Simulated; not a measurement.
Program: an electronic-structure code.

Input:

```yaml
crystal:
  periodic: [false, false, false]
  atoms:
    - { symbol: H, position_ang: [-0.6667, -0.6055, 0.0954] }
    - { symbol: H, position_ang: [-1.3861, -1.2625, 0.2028] }
    - { symbol: C, position_ang: [0.3607, 0.3285, -0.0528] }
    - { symbol: H, position_ang: [1.267, -0.2537, -0.0409] }
    - { symbol: H, position_ang: [0.166, 0.8065, -0.9982] }
    - { symbol: H, position_ang: [0.259, 0.9868, 0.7937] }
magnetization:
  spin_polarized: true
  initial_magnetization: 1
basis:
  gaussian: { orbitals: "6-31G*" }
hamiltonian:
  xc: b3lyp
  dispersion: d4
md:
  timestep: 0.5
  n_steps: 25
  ensemble: nve
  temperature: 100.0
  initial_velocities: maxwell_boltzmann
  seed: 934520
  dt: 0.5
```

Run as:

```bash
$ dft run input.yaml --threads 1 --pin off --max-ram 2048MiB --backend cpu --events-out ev --progress --plain --runs-dir out
```

Problem. What happens when this is run?

Solution. The program refused the input.

```
Error: YAML parse error: error: line 25 column 3: unknown field `dt`, expected one of timestep, n_steps, ensemble, temperature, temperature_schedule, friction, pressure, stress_2d, fix_cell, beads, quantum_up_to, nose_hoover, initial_velocities, initial_site_velocities, seed, constraints, density_extrapolation, masses
  --> <input>:25:3
   |
23 |   initial_velocities: maxwell_boltzmann
24 |   seed: 934520
25 |   dt: 0.5
   |   ^ unknown field `dt`, expected one of timestep, n_steps, ensemble, temperature, temperature_schedule, friction, pressure, stress_2d, fix_cell, beads, quantum_up_to, nose_hoover, initial_velocities, initial_site_velocities, seed, constraints, density_extrapolation, masses
```

Cost: the B3LYP-D4/6-31G* dynamics run behind this (6 atoms in its input) lasted 0.01 s of wall time on one thread of Arm Neoverse V2. The host was shared, and the program was a development build.
